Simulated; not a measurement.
Input:

Input:
```yaml
crystal:
  periodic: [false, false, false]
  atoms:
    - {symbol: C, position_ang: [1.03331556, -0.30854483, -0.00270756]}
    - {symbol: C, position_ang: [-0.16599433, 0.64419996, -0.00128279]}
    - {symbol: N, position_ang: [-1.46244123, -0.00943263, 0.00230981]}
    - {symbol: H, position_ang: [1.96372895, 0.25329741, -0.00281722]}
    - {symbol: H, position_ang: [1.01442962, -0.94541470, 0.88063740]}
    - {symbol: H, position_ang: [1.01337733, -0.94429515, -0.88675130]}
    - {symbol: H, position_ang: [-0.12536542, 1.28478442, -0.88671070]}
    - {symbol: H, position_ang: [-0.12149432, 1.28699417, 0.88237428]}
    - {symbol: H, position_ang: [-1.55085901, -0.60372928, 0.82060804]}
    - {symbol: H, position_ang: [-1.55580383, -0.60293391, -0.81592053]}
basis:
  gaussian:
    orbitals: def2-TZVP
hamiltonian:
  xc: b3lyp
  dispersion: d3bj
relax: {f_tol: 0.002, max_steps: 150}
```

**Question.** Predict the final energy.

**Answer.** -135.24147 Eh (B3LYP-D3(BJ)/def2-TZVP). The basis has 135 functions.
